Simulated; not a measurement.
# CH3Li: rigid scan of one bond length

The task is a rigid scan of one bond length, for CH3Li. SMILES: [Li][CH3].

Program: the Python package of the program. Level of theory: PBE0/def2-SVP. These are calculated values, not measurements.

**1. Starting point**

Bond lengths: Li1–C2 2.065 Å, C2–H3 1.106 Å, C2–H4 1.114 Å, C2–H5 1.109 Å. Angles: Li1–C2–H3 109.0°, Li1–C2–H4 105.3°, Li1–C2–H5 110.7°, H3–C2–H4 110.7°, H3–C2–H5 107.4°, H4–C2–H5 113.7°.

No structure file is read: the coordinates are typed or built in the script.

**2. The script**

Contents of scan_ch3li.py:

```python
import dft as az
import matplotlib.pyplot as plt
import numpy as np

ch3li = (
    az.Crystal.molecule()
    .atom("Li", (1.4507, 0.8744, -0.7826))
    .atom("C", (-0.1539, -0.1026, 0.0757))
    .atom("H", (-0.0965, -1.1782, -0.176))
    .atom("H", (-0.0393, 0.0507, 1.1729))
    .atom("H", (-1.1111, 0.2821, -0.3314))
)

symbols = [site.symbol for site in ch3li.cartesian_sites]
start = np.array([site.position_ang for site in ch3li.cartesian_sites])
axis = (start[3] - start[1]) / np.linalg.norm(start[3] - start[1])
moving = [3]
lengths, energies = [0.98, 1.025, 1.069, 1.114, 1.158, 1.203, 1.247, 1.314], []
for length in lengths:
    xyz = start.copy()
    xyz[moving] += (length - np.linalg.norm(start[3] - start[1])) * axis
    point = az.Crystal.molecule()
    for symbol, place in zip(symbols, xyz):
        point = point.atom(symbol, place.tolist())
    job = (
        point.calculation()
        .basis(gaussian="def2-SVP")
        .functional("pbe0")
        .scf(lower_state_search="standard")
    )
    report = job.run(threads=1, pin="off").report
    energies.append(report["free_energy_ev"])
    print(f"r = {length:6.3f} A  E = {energies[-1]:.5f} eV  <S^2> = {abs(report['mean_field']['state']['spin_squared']):.3f}")

fit = np.polynomial.Polynomial.fit(lengths, np.array(energies) - min(energies), 4).convert()
roots = [r.real for r in fit.deriv().roots() if abs(r.imag) < 1e-9 and fit.deriv(2)(r.real) > 0]
r_e = min(roots, key=lambda r: abs(r - lengths[int(np.argmin(energies))]))
print(f"minimum of the fit at {r_e:.4f} A, force constant {fit.deriv(2)(r_e):.2f} eV/A^2")
plt.figure(figsize=(4.5, 3))
plt.plot(lengths, np.array(energies) - min(energies), "o-")
plt.xlabel("bond length (A)")
plt.ylabel("E - E(min) (eV)")
plt.tight_layout()
plt.savefig("scan.png", dpi=100)
```

**3. The calls as engine input**

The package turns the script's settings into the engine's input (first run):

```yaml
crystal:
  periodic: [false, false, false]
  atoms:
    - { symbol: Li, position_ang: [1.4507, 0.8744, -0.7826] }
    - { symbol: C, position_ang: [-0.1539, -0.1026, 0.0757] }
    - { symbol: H, position_ang: [-0.0965, -1.1782, -0.176] }
    - { symbol: H, position_ang: [-0.053064030282712116, 0.03228790713490605, 1.041120820015779] }
    - { symbol: H, position_ang: [-1.1111, 0.2821, -0.3314] }
basis:
  gaussian:
    orbitals: def2-SVP
hamiltonian:
  xc: pbe0
scf:
  lower_state_search: standard
```

**4. Launch**

Started as:

```bash
> python scan_ch3li.py
```

Log:

```text
r =  0.980 A  E = -1286.28112 eV  <S^2> = 0.000
r =  1.025 A  E = -1286.48346 eV  <S^2> = 0.000
r =  1.069 A  E = -1286.57957 eV  <S^2> = 0.000
r =  1.114 A  E = -1286.59696 eV  <S^2> = 0.000
r =  1.158 A  E = -1286.55274 eV  <S^2> = 0.000
r =  1.203 A  E = -1286.45961 eV  <S^2> = 0.000
r =  1.247 A  E = -1286.33305 eV  <S^2> = 0.000
r =  1.314 A  E = -1286.09253 eV  <S^2> = 0.000
minimum of the fit at 1.1022 A, force constant 33.52 eV/A^2
```

It took 4 s on 1 thread of Intel Xeon Platinum 8488C (Sapphire Rapids), shared host; peak memory 0.2 GiB.

**5. What changed from run to run**

The engine's inputs for some of the other runs:

Run 2, against run 1:

```diff
@@ -7 +7 @@
-    - { symbol: H, position_ang: [-0.053064030282712116, 0.03228790713490605, 1.041120820015779] }
+    - { symbol: H, position_ang: [-0.048433807183448904, 0.03848173960538642, 1.0854513678736464] }
```

Run 5, against run 1:

```diff
@@ -7 +7 @@
-    - { symbol: H, position_ang: [-0.053064030282712116, 0.03228790713490605, 1.041120820015779] }
+    - { symbol: H, position_ang: [-0.03474892557895983, 0.0567879555736951, 1.2164727648757878] }
```

Run 7, against run 1:

```diff
@@ -7 +7 @@
-    - { symbol: H, position_ang: [-0.053064030282712116, 0.03228790713490605, 1.041120820015779] }
+    - { symbol: H, position_ang: [-0.025591373227083665, 0.06903797979308965, 1.3041487373057925] }
```

Lines on the test bed's own set-up are left out of the output.

**6. Run by run**

One row for each of the 8 runs:

| run | distance (Å) | energy from run 4 (eV) | SCF cycles | CPU time (s) |
| --- | --- | --- | --- | --- |
| 1 | 0.98 | 0.3158 | 14 | 0.27 |
| 2 | 1.02 | 0.1135 | 16 | 0.31 |
| 3 | 1.07 | 0.0174 | 16 | 0.31 |
| 4 | 1.11 | 0.0000 | 14 | 0.32 |
| 5 | 1.16 | 0.0442 | 13 | 0.31 |
| 6 | 1.20 | 0.1373 | 16 | 0.33 |
| 7 | 1.25 | 0.2639 | 16 | 0.34 |
| 8 | 1.31 | 0.5044 | 16 | 0.36 |

**7. Outcome**

| quantity | value |
| --- | --- |
| bond length at the fit's minimum | 1.1022 Å |
| runs compared | 8 |
| range of energy | 0.504 eV |
| lowest point, distance (Å) | 1.11 |

**Reading.** The lowest point, at 1.11, lies inside the range. The ends stand 0.316 and 0.504 eV above it. The distance scanned is the script's pair 1, 3. What to keep in mind:
- The rest of the molecule is held rigid at a force-field or estimated start geometry, and the basis set is modest; single-reference methods fail as a bond breaks.
- The orbitals are restricted, so S² is zero by construction.
